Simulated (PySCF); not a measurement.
C5H7N.
Cartesian coordinates in Å at the PBE0-D3(BJ)/def2-SVP level; atoms count from 1:
```xyz
13
C5H7N angstrom
H      3.012   -0.170   -1.098
N      2.220    0.342   -0.701
C      1.343   -0.474   -0.272
C      0.085   -0.018    0.303
C     -1.095   -0.801    0.788
C     -1.247    0.113   -0.374
C     -0.568    1.317    0.182
H      1.455   -1.576   -0.310
H     -1.546   -0.524    1.753
H     -1.096   -1.877    0.582
H     -1.484   -0.128   -1.409
H     -0.978    1.789    1.086
H     -0.101    2.006   -0.529
```

Theory: core-valence-separated Tamm–Dancoff BHandHLYP/aug-pcX-1 (pcseg-1 on H) in PySCF, non-relativistic, gas phase, PBE0-D3(BJ)/def2-SVP geometry. BHandHLYP without relativity tends to put these K edges a few eV too low, so spacings mean more than positions.

The lowest roots of each edge with f over 0.003 (five at most, numbered afresh; weaker and dark ones are left out), with transition dipoles (au) in the frame of the coordinates:

```csv
root,edge,E (eV),f,μx,μy,μz
1,C,283.22,0.0688,0.0429,0.0021,0.0899
2,C,284.93,0.0448,0.0753,-0.0233,-0.0145
3,C,285.23,0.0094,0.0155,0.0034,0.0330
4,C,285.64,0.0324,0.0602,-0.0053,0.0312
5,C,285.71,0.0338,-0.0621,-0.0031,-0.0310
6,N,396.09,0.0558,0.0338,0.0000,0.0679
7,N,399.45,0.0173,-0.0342,0.0171,0.0176
8,N,401.28,0.0039,0.0136,-0.0143,0.0008
9,N,401.40,0.0038,-0.0039,0.0174,0.0082
10,N,401.98,0.0047,-0.0163,0.0132,0.0063
```

Q: Molecules are fixed in this frame and the field points along (0, 1, 1)/√2. What effective strengths 3 f cos²θ do the roots have (θ between field and μ)?

A: root 1 (C3): 0.088, root 2 (C6): 0.015, root 3 (C4): 0.014, root 4 (C7): 0.007, root 5 (C5): 0.012, root 6 (N2): 0.067, root 7 (N2): 0.018, root 8 (N2): 0.003, root 9 (N2): 0.010, root 10 (N2): 0.006. Root 1 is the strongest. Averaged over all orientations cos²θ is 1/3, which gives f back.

Time: 17 s of wall time; peak memory 0.82 GiB. Hardware: Intel Xeon Platinum 8559C, one thread, on a shared host.

One conformer stands for the species.
